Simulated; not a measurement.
Reactions of C$_{3}$H$_{7}$NO, SMILES `CC(N)C=O`.

Computed with an electronic-structure code on PBE0-D4/def2-TZVP structures; ΔE is electronic, products minus reactants. CCSD(T)/CBS adds triple-zeta CCSD(T) − MP2 to the extrapolated MP2 energy (def2 sets, frozen cores). This one scheme is used for every species, atoms too. Functionals use def2-TZVPP. No spin–orbit coupling; open shells (•) take unrestricted orbitals. Spin–orbit coupling would lower the free atoms: a little for C, O. Each species was taken in one conformer, which may not be the lowest.

```
                           reaction  CCSD(T)/CBS(def2) (kJ/mol)
    `CC(N)C=O` + H₂ → `CCC=O` + NH₃                           ?
            `CC(N)C=O` → `CNC(C)=O`                         -74
 `CC(N)C=O` → 3 C• + 7 H• + N• + O•                        4762
`CC(N)C=O` + CH₄ → `CC(C)C=O` + NH₃                         -27
```

(1) Fill in the missing values. (An estimate is asked.)

Largest T1 diagnostic: 0.014, for `CNC(C)=O`.

## Answers

(1) Computed: `CC(N)C=O` + H₂ → `CCC=O` + NH₃: -86.8 kJ/mol.

Wall-clock times of runs on species here: CCSD(T)/def2-TZVPP single point (7 runs), 0.1 s to 2.5 min each. They ran on 2 to 4 threads of various AMD EPYC, Arm Neoverse and Intel Xeon processors (where recorded). Some shared hosts; development build.
